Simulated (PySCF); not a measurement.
PySCF (NMR shieldings with GIAOs, density fitting), isolated neutral molecules in closed-shell states, PBE0-D3(BJ)/def2-TZVP geometries kept fixed through all settings. PBE0: 25 % exact exchange; KT3: no exact exchange.

HOMO energy (eV):

```json
{"molecule": "COCC(F)(F)F", "PBE0/pcSseg-2": "-8.18", "KT3/pcSseg-2": "-6.75"}
{"molecule": "C[Si](Cl)(Cl)[Si](C)(Cl)Cl", "PBE0/pcSseg-2": "-8.05", "KT3/pcSseg-2": "-6.97"}
{"molecule": "OCCC(F)(F)F", "PBE0/pcSseg-2": "-8.51", "KT3/pcSseg-2": "-6.98"}
{"molecule": "C[C@H](O)C(F)(F)F", "PBE0/pcSseg-2": "-8.74", "KT3/pcSseg-2": "-7.20"}
{"molecule": "ClBCl", "PBE0/pcSseg-2": "-9.30", "KT3/pcSseg-2": "?"}
{"molecule": "COC(=O)c1ccco1", "PBE0/pcSseg-2": "-7.11", "KT3/pcSseg-2": "-6.06"}
{"molecule": "O=C(F)c1cccs1", "PBE0/pcSseg-2": "-7.76", "KT3/pcSseg-2": "-6.72"}
```

Q: Predict the missing value of `ClBCl` from the other molecules.

A: The functional change moves the other 6 molecules by +1.28 eV on average (standard deviation 0.25), which puts `ClBCl` at -9.30 + 1.28 = -8.02 eV. A straight line through the pairs, y = 0.641x − 1.61, gives -7.58 eV. The run gave -8.04 eV: the mean change misses by 0.02, the line by 0.46 eV.

Q: Which of the two rules would one have trusted beforehand?

A: Leaving out each listed molecule in turn and predicting it from the rest, the mean change misses by 0.266 eV on average and the line by 0.178; so the fitted line, and for `ClBCl` it wasn't the closer one.

Q: Is the change the same for all, and does it alter the order of the molecules?

A: Among the 6 molecules with both values given it runs from +1.04 eV for `O=C(F)c1cccs1` to +1.54 eV for `C[C@H](O)C(F)(F)F`; `ClBCl` moves by +1.26 eV, inside this range. The change is of one sign for all of them. Of the 15 pairs among the 6, 1 changes order, the widest-spaced at PBE0/pcSseg-2 being `C[Si](Cl)(Cl)[Si](C)(Cl)Cl` and `COCC(F)(F)F`, 0.13 eV apart there.

Neither level serves as a reference here, and other classes of molecule may behave otherwise.

Wall times with 4 to 15 atoms in the input: PBE0/pcSseg-2 NMR shielding (7 runs), 11 s to 3.8 min each; KT3/pcSseg-2 NMR shielding (7 runs), 9.4 s to 3.9 min each. They ran on 1 to 2 threads of various AMD EPYC, Arm Neoverse and Intel Xeon processors. This isn't a like-for-like benchmark. The hosts were shared, so the times are rough.
